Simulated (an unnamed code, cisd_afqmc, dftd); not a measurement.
Reaction: Cl2 (molecular chlorine, SMILES ClCl) → Cl2+ (parent SMILES ClCl, doublet) + e-
Each species at its own B3LYP-D3(BJ)/def2-TZVP minimum (unnamed code).

Property: adiabatic ionisation energy (0 K, harmonic B3LYP-D3(BJ) zero-point energies), in eV. UHF or UKS for unpaired electrons; spin-orbit terms are left out. Cores are frozen in correlated methods. Rows without X2C or -DK are non-relativistic. AFQMC is phaseless with a CISD trial state; ± is one standard error, without the phaseless bias. Outlying blocks are dropped, and bars are widened where a walk drifts. Over all cases where full CI ran beside it in this data, AFQMC minus full CI had a median of +0.1 mEh and passed +0.4 mEh in a tenth of the cases. CBS(X,Y): correlation extrapolated as X^-3, Hartree-Fock from the larger set (Q,5: extrapolated as (X+1)exp(-9√X)). A bracket is a step between two methods taken in the basis named. Functionals run without relativity, which enters their misses. Double hybrids freeze cores in their MP2 part. 'core' is core correlation in cc-pwCVTZ (1s frozen past Ne), 'X2C' scalar relativity in cc-pVTZ-DK, both at CCSD(T).

```
level                                                                                        program  adiabatic ionisation energy (eV)  difference against the last row
------------------------------------------------------------------------------------  --------------  --------------------------------  -------------------------------
HF/cc-pV(D+d)Z                                                                               unnamed                             11.11                            -0.42
HF/cc-pV(T+d)Z                                                                               unnamed                             10.87                            -0.66
HF/cc-pV(Q+d)Z                                                                               unnamed                             10.84                            -0.69
r2SCAN-D3(BJ)/def2-TZVPD                                                             unnamed + dftd3                             11.26                            -0.27
r2SCAN/def2-TZVPD                                                                            unnamed                             11.26                            -0.27
B3LYP/def2-TZVPD                                                                             unnamed                             11.37                            -0.16
CAM-B3LYP/def2-TZVPD                                                                         unnamed                             11.46                            -0.07
B2GP-PLYP-D4/def2-TZVPD                                                              unnamed + dftd4                             11.38                            -0.15
MP2/cc-pV(5+d)Z                                                                              unnamed                             11.52                            -0.01
MP2/CBS(cc-pV(Q+d)Z,cc-pV(5+d)Z)                                                             unnamed                             11.57                             0.04
CCSD/CBS(cc-pV(Q+d)Z,cc-pV(5+d)Z)                                                            unnamed                             11.57                             0.04
CCSDT(Q)/cc-pV(T+d)Z                                                                         unnamed                             11.33                            -0.20
AFQMC/CISD/cc-pV(D+d)Z                                                                    cisd_afqmc                      11.19 ± 0.02                            -0.34
CCSD(T)/CBS(cc-pV(Q+d)Z,cc-pV(5+d)Z) + [CCSDT(Q) - CCSD(T)]/cc-pV(T+d)Z + core + X2C         unnamed                             11.53                             0.00
```
